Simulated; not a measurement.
Input file:

```yaml
crystal:
  periodic: [false, false, false]
  atoms:
    - {symbol: Al, position_ang: [-0.015433, -0.009008, 0.374209]}
    - {symbol: Al, position_ang: [-0.016266, -0.025151, -2.313882]}
    - {symbol: H, position_ang: [0.031698, 0.034159, 1.939673]}
basis:
  gaussian: {orbitals: 6-31G}
magnetization: {spin_polarized: false, initial_magnetization: 1}
correlation: {active_space: {window: {electrons: 3, orbitals: 5}}}
output: {forces: true}
```

```sh
$ dft run in.yaml --threads 1 --pin off --events-out ev --progress --plain --max-ram 2393MiB
```

The program prints:

```
308 factors; integrals over basis functions are off by at most 1.4e-4 eV
mean field evaluation 1: about -13177.8624 eV, gradient 6.2e0 eV
mean field evaluation 2: about -13177.8650 eV, gradient 6.3e0 eV
mean field evaluation 4: about -13178.2644 eV, gradient 7.7e-1 eV
mean field evaluation 8: about -13178.2864 eV, gradient 2.5e-2 eV
mean field evaluation 16: about -13178.2864 eV, gradient 5.4e-2 eV
mean field evaluation 32: about -13178.2867 eV, gradient 3.1e-3 eV
mean field evaluation 64: about -13178.2865 eV, gradient 4.6e-4 eV
mean field -13178.28671982 eV, -484.2931043900 hartree, gradient 1.2e-10 eV, S^2 0.750000; 8 other end points of the search recorded, 0 dependent functions left out
reference -13178.28671982 eV, -484.2931043900 hartree; 14, 13 occupied and 14, 15 virtual orbitals, 308 factors
state -13179.03013724 eV, -484.3204244760 hartree
the calculation of the forces begins
Total energy: -13179.03013724 eV, -484.3204244760 hartree
Atom 0 at    -0.015433    -0.009008     0.374209 Å, force    -0.020717    -0.018062    -0.530267 eV/Å
Atom 1 at    -0.016266    -0.025151    -2.313882 Å, force    -0.001575    -0.002845    -0.294817 eV/Å
Atom 2 at     0.031698     0.034159     1.939673 Å, force     0.022293     0.020907     0.825084 eV/Å
Dipole moment:     0.005282     0.002866    -0.165607 e Å
```

Natural occupations: 1.8955 1.0006 0.0550 0.0320 0.0170.

Forces (eV/Å):
```
Al  -0.021 -0.018 -0.530
Al  -0.002 -0.003 -0.295
H    0.022  0.021  0.825
```

Ran on 1 thread of Intel Xeon Platinum 8375C, shared host: 1.9 s wall, 0.15 GiB peak host memory.
